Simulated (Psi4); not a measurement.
**MgNH2Cl (SMILES [NH2][Mg][Cl]) at M06-2X/def2-SVPD (sweep point 2)**

What is the vertical singlet–triplet gap of MgNH2Cl at M06-2X/def2-SVPD (sweep point 2)? The job is set up through a Python script.

The results are computed with Psi4 1.11.

**1. The structure to begin with**

MgNH2Cl: 5 atoms, total charge 0, spin state singlet. SMILES: `[NH2][Mg][Cl]`. Geometry: relaxed at PBE0-D4/def2-TZVP.

Bond lengths: N1–Mg2 1.874 Å, Mg2–Cl3 2.184 Å, N1–H4 1.009 Å, N1–H5 1.009 Å. Angles: N1–Mg2–Cl3 180.0°, Mg2–N1–H4 126.3°, Mg2–N1–H5 126.3°, H4–N1–H5 107.3°.

**2. The energy at M06-2X/def2-SVPD (sweep point 2)**

calc.py reads:

```python
import psi4

psi4.set_memory(1600000000)
psi4.set_num_threads(1)
psi4.set_output_file('output.dat', False)

molecule = psi4.geometry("""
0 1
N     -0.617700     0.544600    -0.444600
Mg     0.624500    -0.561800     0.418000
Cl     2.072300    -1.850800     1.423300
H     -0.787700     1.519100    -0.248100
H     -1.241500     0.275300    -1.190000
symmetry c1
""")

options = {'basis': 'def2-SVPD', 'reference': 'rks', 'puream': True, 'scf_type': 'pk', 'dft_radial_points': 99, 'dft_spherical_points': 590}
psi4.set_options(options)

e = psi4.energy('m06-2x')
print(f'total energy {e:.8f} hartree = {e * 27.211386:.5f} eV')
for k, v in sorted(psi4.core.scalar_variables().items()):
    print(f'{k:45s} {v:18.10f}')
```

Launch:

```sh
python calc.py
```

output.dat, shortened:

```text
[...]
  Running in c1 symmetry.
[...]
  Nuclear repulsion =  105.039113346600317
[...]
  Multiplicity = 1
[...]
  Nalpha       = 19
  Nbeta        = 19
[...]
    Number of basis functions: 84
[...]
   @RKS iter   1:  -715.72814486455468   -4.78646e-01   9.50414e-03 ADIIS/DIIS
[...]
   @RKS iter   8:  -716.03282866191603   -7.62564e-08   8.87888e-07 DIIS
[...]
    Orbital Energies [Eh]
    ---------------------
    Doubly Occupied:
       1A   -102.608722     2A    -47.611680     3A    -14.714499
       4A     -9.774887     5A     -7.499391     6A     -7.497192
       7A     -7.497143     8A     -3.364492     9A     -2.059472
      10A     -2.058306    11A     -2.055233    12A     -0.884810
      13A     -0.868194    14A     -0.517077    15A     -0.434541
      16A     -0.402202    17A     -0.369292    18A     -0.369155
      19A     -0.298960
[...]
  @RKS Final Energy:  -716.03282866191603
   => Energetics <=
    Nuclear Repulsion Energy =            105.0391133466003168
    One-Electron Energy =               -1200.1450428981538607
    Two-Electron Energy =                 403.9732303462695313
    DFT Exchange-Correlation Energy =     -24.9001294566319444
    Empirical Dispersion Energy =           0.0000000000000000
    VV10 Nonlocal Energy =                  0.0000000000000000
    Total Energy =                       -716.0328286619160281
[...]
 Multipole Moments:
 ------------------------------------------------------------------------------------
     Multipole            Electronic (a.u.)      Nuclear  (a.u.)        Total (a.u.)
 ------------------------------------------------------------------------------------
 L = 1.  Multiply by 2.5417464519 to convert [e a0] to [Debye]
 Dipole X            :          4.1691564           -4.7824906           -0.6133342
 Dipole Y            :         -3.7121256            4.2572598            0.5451341
 Dipole Z            :          2.8937150           -3.3187773           -0.4250623
 Magnitude           :                                                    0.9241364
[...]
```

Standard output:

```text
total energy -716.03282866 hartree = -19484.24569 eV
CURRENT ENERGY                                   -716.0328286619
CURRENT REFERENCE ENERGY                         -716.0328286619
DD SOLVATION ENERGY                                 0.0000000000
DFT FUNCTIONAL TOTAL ENERGY                      -716.0328286619
DFT TOTAL ENERGY                                 -716.0328286619
DFT VV10 ENERGY                                     0.0000000000
DFT XC ENERGY                                     -24.9001294566
GRID ELECTRONS ALPHA                               18.9999998285
GRID ELECTRONS BETA                                18.9999998285
GRID ELECTRONS TOTAL                               37.9999996570
NUCLEAR REPULSION ENERGY                          105.0391133466
ONE-ELECTRON ENERGY                             -1200.1450428982
PCM POLARIZATION ENERGY                             0.0000000000
PE ENERGY                                           0.0000000000
SCF ITERATION ENERGY                             -716.0328286619
SCF ITERATIONS                                      8.0000000000
SCF TOTAL ENERGY                                 -716.0328286619
TWO-ELECTRON ENERGY                               403.9732303463
XC GRID RADIAL POINTS                              99.0000000000
XC GRID SPHERICAL POINTS                          590.0000000000
XC GRID TOTAL POINTS                           281220.0000000000
```

It took 11 s on 1 thread of Intel Xeon 6975P-C (Granite Rapids), shared host; peak memory 1 GiB.

**3. The triplet, same level**

calc.py reads:

```python
import psi4

psi4.set_memory(1600000000)
psi4.set_num_threads(1)
psi4.core.set_output_file('run.log', False)

m = psi4.geometry("""
0 3
N     -0.617700     0.544600    -0.444600
Mg     0.624500    -0.561800     0.418000
Cl     2.072300    -1.850800     1.423300
H     -0.787700     1.519100    -0.248100
H     -1.241500     0.275300    -1.190000
symmetry c1
""")

psi4.set_options({
    'basis': 'def2-SVPD',
    'reference': 'uks',
    'puream': True,
    'scf_type': 'pk',
    'dft_radial_points': 99,
    'dft_spherical_points': 590,
    'maxiter': 150,
})

e, wfn = psi4.energy('m06-2x', return_wfn=True)
print(f'm06-2x energy: {e:.10f} Eh')
```

Launch:

```sh
python calc.py
```

run.log, shortened:

```text
[...]
  Running in c1 symmetry.
[...]
  Nuclear repulsion =  105.039113346600317
[...]
  Multiplicity = 3
[...]
  Nalpha       = 20
  Nbeta        = 18
[...]
    Number of basis functions: 84
[...]
   @UKS iter   1:  -715.46138217419150   -2.11883e-01   9.67987e-03 ADIIS/DIIS
[...]
   @UKS iter  14:  -715.88349998021670   -3.08884e-08   2.50574e-07 DIIS
[...]
   @S^2 Observed:                2.004616575E+00
[...]
    Orbital Energies [Eh]
    ---------------------
    Alpha Occupied:
       1A   -102.575868     2A    -47.605611     3A    -14.895386
       4A     -9.742214     5A     -7.467026     6A     -7.464585
       7A     -7.464511     8A     -3.359127     9A     -2.052039
      10A     -2.050257    11A     -2.050077    12A     -1.072115
      13A     -0.838709    14A     -0.671797    15A     -0.581622
      16A     -0.512815    17A     -0.383949    18A     -0.338409
      19A     -0.338276    20A     -0.157786
    Alpha Virtual:
      21A     -0.017626    22A     -0.008454    23A      0.010785
      24A      0.051377    25A      0.062447    26A      0.080186
[...]
  @UKS Final Energy:  -715.88349998021670
   => Energetics <=
    Nuclear Repulsion Energy =            105.0391133466003168
    One-Electron Energy =               -1199.2512316576548983
    Two-Electron Energy =                 403.1756555040531680
    DFT Exchange-Correlation Energy =     -24.8470371732151811
    Empirical Dispersion Energy =           0.0000000000000000
    VV10 Nonlocal Energy =                  0.0000000000000000
    Total Energy =                       -715.8834999802166976
[...]
 Multipole Moments:
 ------------------------------------------------------------------------------------
     Multipole            Electronic (a.u.)      Nuclear  (a.u.)        Total (a.u.)
 ------------------------------------------------------------------------------------
 L = 1.  Multiply by 2.5417464519 to convert [e a0] to [Debye]
 Dipole X            :          2.7915501           -4.7824906           -1.9909405
 Dipole Y            :         -2.4840536            4.2572598            1.7732062
 Dipole Z            :          1.9363339           -3.3187773           -1.3824434
 Magnitude           :                                                    3.0032073
[...]
```

Standard output:

```text
m06-2x energy: -715.8834999802 Eh
```

Wall time 23 s (1 thread of Intel Xeon 6975P-C (Granite Rapids), shared host); peak memory 1 GiB.

**4. What came out**

At M06-2X/def2-SVPD (sweep point 2):

| quantity | value |
| --- | --- |
| singlet: total energy | -716.03283 Eh |
| singlet: dipole moment | 2.35 D |
| singlet: HOMO energy | -8.14 eV |
| singlet: LUMO energy | -0.85 eV |
| singlet: HOMO–LUMO gap | 7.29 eV |
| triplet: total energy | -715.88350 Eh |
| triplet: dipole moment | 7.63 D |
| triplet: HOMO energy (highest over α and β) | -4.29 eV |
| triplet: ⟨S²⟩ | 2.005 |
| vertical energy of the triplet above the singlet | 4.063 eV |

In words: At this shape the triplet lies 4.06 eV (94 kcal/mol) above the singlet.
